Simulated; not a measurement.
# SiPNH (quartet): trial inputs and their diagnosis

2 inputs are run for SiPNH (quartet) as typed; the log has to tell whether the result can be used and what must change.

The runs use an electronic-structure code, Gaussian basis; the settings change from run to run.

31 further runs of the same task are left out: 16 that didn't finish, 15 set aside as unsound or not needed.

## Step 1: The geometry

The geometry is a PBE0/def2-TZVP stationary point (not a proven minimum).

4 atoms, charge 0, spin multiplicity 4.

Atoms are counted from 1 here; the program's logs count them from 0.

Bond lengths: N1–Si2 1.684 Å, Si2–P3 2.147 Å, Si2–H4 1.486 Å. Angles: N1–Si2–P3 124.6°, N1–Si2–H4 115.7°, P3–Si2–H4 119.7°.

## Step 2: Input 1

Input file in.yaml:

```yaml
crystal:
  periodic: [false, false, false]
  atoms:
    - {symbol: N, position_ang: [0.000000, -0.653684, 1.908908]}
    - {symbol: Si, position_ang: [0.000000, 0.424943, 0.615445]}
    - {symbol: P, position_ang: [0.000000, -0.150432, -1.453120]}
    - {symbol: H, position_ang: [0.000000, 1.865832, 0.978241]}
basis:
  gaussian: {orbitals: cc-pVDZ, point_charges: [{charge: -0.50, position_ang: [4.350, -0.731, -0.096]}]}
magnetization: {spin_polarized: false, initial_magnetization: 3}
hamiltonian: {xc: r2scan}
correlation: {active_space: {window: {electrons: 5, orbitals: 5}}}
scf: {lower_state_search: off}
```

Started as:

```console
> dft run in.yaml --threads 1 --pin off --events-out ev --progress --plain --max-ram 2393MiB
```

Log:

```text
Error: invalid value for `correlation.active_space`: it starts from restricted Hartree–Fock orbitals; set hamiltonian.xc: hf without magnetization.spin_polarized
```

Wall time 0.03 s (1 thread of Intel Xeon at 2.50GHz, shared host).

**Diagnosis.** The run was refused. An active space is asked on a functional's orbitals. To mend it, start from Hartree-Fock.

## Step 3: Input 2

Input file in.yaml:

```yaml
crystal:
  periodic: [false, false, false]
  atoms:
    - {symbol: N, position_ang: [0.000000, -0.653684, 1.908908]}
    - {symbol: Si, position_ang: [0.000000, 0.424943, 0.615445]}
    - {symbol: P, position_ang: [0.000000, -0.150432, -1.453120]}
    - {symbol: H, position_ang: [0.000000, 1.865832, 0.978241]}
basis:
  gaussian: {orbitals: def2-mTZVP}
magnetization: {spin_polarized: false, initial_magnetization: 3}
correlation: {method: fic_mrcisd_q, electrons: outside_noble_gas, active_space: {window: {electrons: 5, orbitals: 5}, places: [1, 2]}}
```

Same command.

Log:

```text
Error: invalid value for `correlation.active_space`: name one of window, places and ras
```

It took 0.03 s on 1 thread of Intel Xeon at 2.50GHz, shared host.

What is wrong: The run was refused. The active space is defined twice. To mend it, keep one definition.

## Step 4: Summary

| input | level | ended | cause | time |
| --- | --- | --- | --- | --- |
| 1 | CASSCF(5,5)/cc-pVDZ | refused | an active space is asked on a functional's orbitals | 0.03 s |
| 2 | MRCISD+Q(5,5)/def2-mTZVP | refused | the active space is defined twice | 0.03 s |

2 refused.
